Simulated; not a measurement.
**LA phonon frequency at L of rock-salt PbSe at several levels of theory**

No measured frequency is used here. LDA is run at the measured cell, the other levels at their own equilibrium cells.

| level (code) | value (cm⁻¹) | cell (Å³/atom) |
|---|---|---|
| LDA | [?] | 28.71 |
| PBE | 96 | 30.05 |
| PBE+SOC | 94 | 29.87 |
| r²SCAN | 100 | 29.47 |
| HSE06 | 101 | 29.38 |

Some entries are withheld; supply them.


- LDA, value (cm⁻¹): 97

Density-functional levels without +SOC have no spin–orbit coupling. PBE+SOC: the solid has no gap at this level, which affects its response, and the rock-salt structure is unstable there (imaginary TO mode at Γ), so its value is for the structure held cubic. Values are at the level's own equilibrium cell; LDA at the measured cell. Cutoffs and k meshes differ between the levels. The program's density-functional and Hartree–Fock values are scalar-relativistic unless marked +SOC, with PAW data made under PBE.
